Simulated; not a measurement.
How the smallest direct gap on the k points sampled of α-N2 moves with the method

No measured value is used here.

| level (code) | value (eV) | cell (Å³/atom) |
|---|---|---|
| LDA | [?] | 22.75 |
| PBE | 7.72 | 29.55 |
| PBEsol | 7.72 | 29.57 |
| r²SCAN | [?] | 22.75 |
| B3LYP (VWN-RPA form) | [?] | 22.75 |
| HSE06 | 9.84 | 22.75 |
| PBE0 | 10.64 | 22.75 |
| Hartree–Fock | 19.34 | 37.90 |
| G0W0@PBEsol | 13.99 ± 0.02 | 22.75 |

Question: Fill in the missing entries.

Answer: 
- LDA, value (eV): 7.35
- r²SCAN, value (eV): 8.21
- B3LYP (VWN-RPA form), value (eV): 10.07

Computed values are for a static lattice.  A ± on a computed value is a rough bar: the spread of its extrapolation, a floor set from checks against published values, or a statistical error. PBE, PBEsol, Hartree–Fock: the cell comes from a level without a dispersion term, which matters for the spacing of layers, chains or molecules. G0W0@PBEsol: a quasiparticle level at a band edge is in doubt. Values are at the measured cell; PBE at the level's own equilibrium cell; PBEsol at the level's own relaxed cell; Hartree–Fock at the level's own relaxed cell. Cutoffs and k meshes differ between the levels. The program's density-functional and Hartree–Fock values are scalar-relativistic unless marked +SOC, with PAW data made under PBE.
